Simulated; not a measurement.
in.yaml

```yaml
crystal:
  periodic: [false, false, false]
  atoms:
    - {symbol: Ga, position_ang: [-0.009217, 0.033361, -0.088818]}
    - {symbol: H, position_ang: [-0.009217, -1.471964, -0.584596]}
    - {symbol: H, position_ang: [1.061398, -0.621243, 4.920391]}
    - {symbol: H, position_ang: [-0.414635, -0.214523, 1.808058]}
basis:
  gaussian: {orbitals: cc-pVDZ}
magnetization: {spin_polarized: false, initial_magnetization: 2}
hamiltonian: {xc: {name: r2SCAN}}
correlation: {method: bccd, electrons: valence, diis_vectors: 12}
accuracy: high
```

```sh
$ dft run in.yaml --threads 1 --pin off --events-out ev --progress --plain --max-ram 2393MiB
```

Output:

```
817 factors; integrals over basis functions are off by at most 4.5e-9 eV
mean field evaluation 1: about -52419.5588 eV, gradient 1.3e1 eV
mean field evaluation 2: about -52419.5537 eV, gradient 1.3e1 eV
mean field evaluation 4: about -52420.2257 eV, gradient 4.3e0 eV
mean field evaluation 8: about -52420.3724 eV, gradient 1.2e-1 eV
mean field evaluation 16: about -52420.3730 eV, gradient 2.0e-4 eV
mean field -52420.37304214 eV, -1926.4131774936 hartree, gradient 7.4e-9 eV, S^2 2.000000; 0 other end points of the search recorded, 0 dependent functions left out
mean field evaluation 32: about -52376.4889 eV, gradient 3.4e-1 eV
9 core orbitals not correlated: weight in the atoms' cores, before any rotation towards them, 1.000 or more for the frozen orbitals, at most 0.000 for the correlated occupied ones
reference -52375.92135066 eV, -1924.7796079621 hartree; 9, 7 occupied and 24, 26 virtual orbitals, 817 factors
second order -2.32842495 eV of doubles, -0.42106509 eV of singles
cycle   1  -2.97449995 eV  change   -2.3e-1 eV  update   6.0e-2
cycle   2  -3.12137715 eV  change   -1.5e-1 eV  update   2.1e-2
cycle   3  -3.15449055 eV  change   -3.3e-2 eV  update   8.6e-3
cycle   4  -3.15624564 eV  change   -1.8e-3 eV  update   2.9e-3
...
cycle  16  -3.15677379 eV  change   -7.8e-8 eV  update   1.2e-7
cycle  17  -3.15677370 eV  change    9.7e-8 eV  update   5.5e-8
cycle  18  -3.15677365 eV  change    4.2e-8 eV  update   2.8e-8
cycle  19  -3.15677364 eV  change    9.9e-9 eV  update   1.8e-8
cycle  20  -3.15677366 eV  change   -2.0e-8 eV  update   5.7e-8
cycle  21  -3.15677367 eV  change   -7.8e-9 eV  update   2.2e-8
cycle  22  -3.15677367 eV  change    3.6e-9 eV  update   9.2e-9
cycle  23  -3.15677367 eV  change  -1.4e-10 eV  update   4.6e-9
cycle  24  -3.15677367 eV  change  -5.2e-10 eV  update   2.3e-9
cycle  25  -3.15677367 eV  change  -6.6e-10 eV  update   1.1e-9
Total energy: -52379.07812433 eV, -1924.8956172548 hartree
```

Ran on 1 thread of Arm Neoverse V1, shared host: 11 s wall, 0.3 GiB peak host memory.
